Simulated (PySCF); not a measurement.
# Frontier levels across methods

C4H11N.
Structure used (PBE0-D3(BJ)/def2-SVP), in Å, numbered top down from 1:
```xyz
16
C4H11N angstrom
C     -0.189    0.495   -1.349
C     -0.097   -0.045    0.084
C      0.783   -1.293    0.111
C      0.494    1.025    1.001
N     -1.403   -0.416    0.625
H      0.800    0.768   -1.752
H     -0.827    1.393   -1.386
H     -0.629   -0.260   -2.022
H      0.839   -1.697    1.132
H      1.803   -1.071   -0.239
H      0.369   -2.079   -0.543
H      0.563    0.647    2.031
H     -0.142    1.926    1.011
H      1.497    1.329    0.665
H     -2.024    0.392    0.607
H     -1.837   -1.116    0.025
```

Basis pcSseg-1 throughout (PySCF), one geometry. Geometry: PBE0-D3(BJ)/def2-SVP; no solvent, vibrations or thermal averaging.

Question: How do the orbital energies, the gap and the dipole change with the method?

Answer: 
```csv
method,kind,HOMO (eV),LUMO (eV),gap (eV),μ (D),SCF cycles
BLYP,GGA,-5.15,0.33,5.48,1.18,14
OPBE,GGA,-5.24,0.67,5.91,1.19,13
PBE,GGA,-5.26,0.32,5.58,1.19,14
B97-D,GGA,-5.29,0.47,5.76,1.19,12
LDA,LDA,-5.37,0.10,5.47,1.25,13
BP86,GGA,-5.38,0.38,5.76,1.20,13
KT2,GGA,-5.44,0.19,5.63,1.14,13
KT3,GGA,-5.44,0.22,5.66,1.12,12
B97-2,global hybrid,-6.52,1.20,7.72,1.24,12
B3LYP,global hybrid,-6.53,0.83,7.37,1.23,12
PBE0,global hybrid,-6.79,1.16,7.95,1.26,12
mPW1PW91,global hybrid,-6.83,1.19,8.02,1.27,12
CAM-B3LYP,range-separated hybrid,-8.23,2.00,10.23,1.28,12
BHandHLYP,global hybrid,-8.24,1.85,10.08,1.29,12
wB97X-D,range-separated hybrid,-8.72,2.96,11.69,1.29,13
LC-wPBE,range-separated hybrid,-9.63,3.37,13.00,1.34,12
HF,Hartree–Fock,-10.54,4.05,14.58,1.35,10
```

The HOMO spans 5.38 eV, from BLYP down to HF, and the gap runs from 5.47 eV (LDA) to 14.58 eV (HF). Over the methods BLYP (0 %), OPBE (0 %), PBE (0 %), B97-D (0 %), LDA (0 %), BP86 (0 %), KT2 (0 %), KT3 (0 %), B97-2 (21 %), B3LYP (20 %), PBE0 (25 %), mPW1PW91 (25 %), BHandHLYP (50 %), HF (100 %), a straight line through the gap against the share of exact exchange rises by 0.89 eV for each 10 % (correlation coefficient 0.999). The dipole ranges from 1.12 D (KT3) to 1.35 D (HF). This basis has no diffuse functions.

The vertical ΔSCF ionisation energy at B3LYP/def2-SVPD is 9.24 eV; −ε(HOMO) comes closest to it with LC-wPBE (9.63 eV).

Cost: 18 timed runs behind this (inputs of 16 atoms) took 5.5 to 45 s of wall time each (median 17 s), on one thread of Arm Neoverse V1 (where recorded). For example: HF/pcSseg-1 NMR shielding, 5.5 s; mPW1PW91/pcSseg-1 NMR shielding, 13 s; CAM-B3LYP/pcSseg-1 NMR shielding, 15 s; B97-D/pcSseg-1 NMR shielding, 19 s; PBE/pcSseg-1 NMR shielding, 22 s; TDDFT B3LYP/def2-SVPD, 45 s. Each time covers all that its run computed. Some hosts were shared with other jobs, which can slow a run.
